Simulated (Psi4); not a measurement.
# CH4FSi (SMILES [CH2][SiH2]F): UPBE/cc-pVQZ (density fitting, sweep point 6)

What is the vertical ionisation energy of CH4FSi at UPBE/cc-pVQZ (density fitting, sweep point 6)? 

Program for the calculation: Psi4 1.11.

### 1 The structure to begin with

CH4FSi has 7 atoms, charge 0, and is taken as a doublet. SMILES: `[CH2][SiH2]F`. The shape is that of a PBE0-D4/def2-TZVP optimisation. This is one conformer, not always the lowest.

Bond lengths: C1–Si2 1.828 Å, Si2–F3 1.601 Å, C1–H4 1.085 Å, C1–H5 1.086 Å, Si2–H6 1.486 Å, Si2–H7 1.486 Å. Angles: C1–Si2–F3 109.0°, C1–Si2–H6 111.6°, C1–Si2–H7 111.7°, F3–Si2–H6 107.8°, F3–Si2–H7 107.6°, Si2–C1–H4 122.6°, Si2–C1–H5 122.3°, H6–Si2–H7 109.0°, H4–C1–H5 115.1°.

### 2 A single-point energy at UPBE/cc-pVQZ (density fitting, sweep point 6)

Contents of job.in:

```
memory 1600 mb

molecule geom {
  0 2
  C     -1.64765221     0.53120201    -1.16369335
  Si     1.11229280    -0.29725392     0.74171750
  F      1.23323527    -3.30607586     1.04029423
  H     -2.90261933    -0.88061237    -1.96248058
  H     -2.14672888     2.47686403    -1.58340152
  H      0.96357135     0.81371607     3.31703627
  H      3.50355224     0.53384763    -0.47564407
  units au
  symmetry c1
}

set {
  basis                cc-pVQZ
  reference            uks
  puream               true
  scf_type             df
  dft_radial_points    99
  dft_spherical_points 590
  maxiter              100
}

e_tot, wfn = energy("pbe", return_wfn=True)
print_variables()
```

Command:

```bash
$ psi4 -i job.in -o job.out -n 1
```

job.out:

```text
[...]
  Running in c1 symmetry.
[...]
  Nuclear repulsion =  107.849747826140572
[...]
  Multiplicity = 2
[...]
  Nalpha       = 17
  Nbeta        = 16
[...]
    Number of basis functions: 289
[...]
   @DF-UKS iter   1:  -429.30164354744187   -2.34007e-01   2.82861e-03 ADIIS/DIIS
[...]
   @DF-UKS iter   9:  -429.61966819449401   -7.08023e-08   3.05462e-07 DIIS
[...]
   @S^2 Observed:                7.535149351E-01
[...]
    Orbital Energies [Eh]
    ---------------------
    Alpha Occupied:
       1A    -65.463903     2A    -24.238981     3A     -9.908066
       4A     -5.085565     5A     -3.499731     6A     -3.496186
       7A     -3.495790     8A     -1.081346     9A     -0.635618
      10A     -0.490990    11A     -0.409149    12A     -0.388991
      13A     -0.387638    14A     -0.374015    15A     -0.310154
      16A     -0.306046    17A     -0.216538
    Alpha Virtual:
      18A     -0.025859    19A      0.005271    20A      0.037009
      21A      0.044662    22A      0.066098    23A      0.074861
      24A      0.084823    25A      0.136797    26A      0.138274
[...]
  @DF-UKS Final Energy:  -429.61966819449401
   => Energetics <=
    Nuclear Repulsion Energy =            107.8497478261405718
    One-Electron Energy =                -808.6430200736143661
    Two-Electron Energy =                 309.1606248782809416
    DFT Exchange-Correlation Energy =     -37.9870208253010730
    Empirical Dispersion Energy =           0.0000000000000000
    VV10 Nonlocal Energy =                  0.0000000000000000
    Total Energy =                       -429.6196681944940110
  UHF NO Occupations:
  HONO-2 :   15  A 1.9997645
  HONO-1 :   16  A 1.9988554
[...]
 Multipole Moments:
 ------------------------------------------------------------------------------------
     Multipole            Electronic (a.u.)      Nuclear  (a.u.)        Total (a.u.)
 ------------------------------------------------------------------------------------
 L = 1.  Multiply by 2.5417464519 to convert [e a0] to [Debye]
 Dipole X            :          1.4592398           -1.7037847           -0.2445448
 Dipole Y            :         -4.0538818            4.5750282            0.5211463
 Dipole Z            :          1.2716696           -1.4740758           -0.2024063
 Magnitude           :                                                    0.6102163
[...]
```

Wall time 53 s (1 thread of AMD EPYC 9B45 (Zen 5), shared host); peak memory 1.5 GiB.

### 3 The singlet cation at the same level

Contents of job.in:

```
memory 1600 mb

molecule system {
  1 1
  C     -1.64765221     0.53120201    -1.16369335
  Si     1.11229280    -0.29725392     0.74171750
  F      1.23323527    -3.30607586     1.04029423
  H     -2.90261933    -0.88061237    -1.96248058
  H     -2.14672888     2.47686403    -1.58340152
  H      0.96357135     0.81371607     3.31703627
  H      3.50355224     0.53384763    -0.47564407
  units bohr
  symmetry c1
}

set {
  basis                cc-pVQZ
  reference            rks
  puream               true
  scf_type             df
  dft_radial_points    99
  dft_spherical_points 590
}

e_tot = energy("pbe")
```

Command:

```bash
$ psi4 job.in job.out -n 1
```

job.out:

```text
[...]
  Running in c1 symmetry.
[...]
  Nuclear repulsion =  107.849747826140572
[...]
  Multiplicity = 1
[...]
  Nalpha       = 16
  Nbeta        = 16
[...]
    Number of basis functions: 289
[...]
   @DF-RKS iter   1:  -429.15306816378109   -8.54321e-02   1.91289e-03 DIIS/ADIIS
[...]
   @DF-RKS iter   9:  -429.27084909887481   -6.11050e-08   4.08474e-07 DIIS
[...]
    Orbital Energies [Eh]
    ---------------------
    Doubly Occupied:
       1A    -65.712309     2A    -24.449080     3A    -10.246906
       4A     -5.335345     5A     -3.748073     6A     -3.746756
       7A     -3.746078     8A     -1.288546     9A     -0.916777
      10A     -0.732253    11A     -0.676515    12A     -0.623913
      13A     -0.604960    14A     -0.603779    15A     -0.552224
      16A     -0.536942
[...]
  @DF-RKS Final Energy:  -429.27084909887481
   => Energetics <=
    Nuclear Repulsion Energy =            107.8497478261405718
    One-Electron Energy =                -800.4239341327714783
    Two-Electron Energy =                 300.9552320454683922
    DFT Exchange-Correlation Energy =     -37.6518948377122058
    Empirical Dispersion Energy =           0.0000000000000000
    VV10 Nonlocal Energy =                  0.0000000000000000
    Total Energy =                       -429.2708490988748053
[...]
 Multipole Moments:
 ------------------------------------------------------------------------------------
     Multipole            Electronic (a.u.)      Nuclear  (a.u.)        Total (a.u.)
 ------------------------------------------------------------------------------------
 L = 1.  Multiply by 2.5417464519 to convert [e a0] to [Debye]
 Dipole X            :          0.7085242           -1.7037847           -0.9952604
 Dipole Y            :         -2.7701414            4.5750282            1.8048868
 Dipole Z            :          0.6726374           -1.4740758           -0.8014385
 Magnitude           :                                                    2.2114392
[...]
```

Run time: 33 s. Hardware: 1 thread of AMD EPYC 9B45 (Zen 5), shared host; peak memory 1.5 GiB.

### 4 Outcome

Level: UPBE/cc-pVQZ (density fitting, sweep point 6).

| quantity | value |
| --- | --- |
| doublet CH4FSi: total energy | -429.61967 Eh |
| doublet CH4FSi: dipole moment | 1.55 D |
| doublet CH4FSi: HOMO energy (highest over α and β) | -5.89 eV |
| doublet CH4FSi: LUMO energy (lowest over α and β) | -3.80 eV |
| doublet CH4FSi: ⟨S²⟩ | 0.754 |
| singlet cation: total energy | -429.27085 Eh |
| singlet cation: HOMO energy | -14.61 eV |
| singlet cation: LUMO energy | -12.86 eV |
| singlet cation: HOMO–LUMO gap | 1.75 eV |
| vertical ionisation energy (to the singlet cation) | 9.492 eV |

What this shows: Removing an electron at fixed nuclei costs 9.49 eV (916 kJ/mol). Only the singlet of the ionised species was computed; a triplet could lie lower.
